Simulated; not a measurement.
Input file for the program: R-CCSD(T)/aug-cc-pVDZ on CH3NO (SMILES NC=O) with ghost functions.

Input:
```yaml
crystal:
  periodic: [false, false, false]
  atoms:
    - {symbol: N, position_ang: [-0.54015713, 0.92343625, 3.28720665]}
    - {symbol: C, position_ang: [0.02108544, -0.15632943, 3.87409494]}
    - {symbol: O, position_ang: [0.57303284, -1.06533224, 3.28753178]}
    - {symbol: H, position_ang: [-0.52021660, 1.02043645, 2.28222239]}
    - {symbol: H, position_ang: [-0.97995643, 1.63729883, 3.84015510]}
    - {symbol: H, position_ang: [-0.06966684, -0.13887274, 4.97459684]}
basis:
  gaussian:
    orbitals: aug-cc-pVDZ
    ghost_atoms:
      - {symbol: C, position_ang: [-0.04712003, 0.55655918, -0.60178301]}
      - {symbol: C, position_ang: [0.31038455, -0.19620092, 0.26016653]}
      - {symbol: H, position_ang: [-0.35388448, 1.20804615, -1.38341801]}
      - {symbol: H, position_ang: [0.60596973, -0.83132838, 1.06888205]}
magnetization: {spin_polarized: false}
correlation: {method: ccsd_t, electrons: outside_noble_gas}
scf: {lower_state_search: off}
```

Question: Give the final energy of this run.

Answer: -169.5100 hartree (reference determinant -168.9639, T1 diagnostic 0.017).

Question: How many basis functions does it have, and what does it roughly cost on one machine?

Answer: 160 functions; about 16 core-seconds (a rough figure).
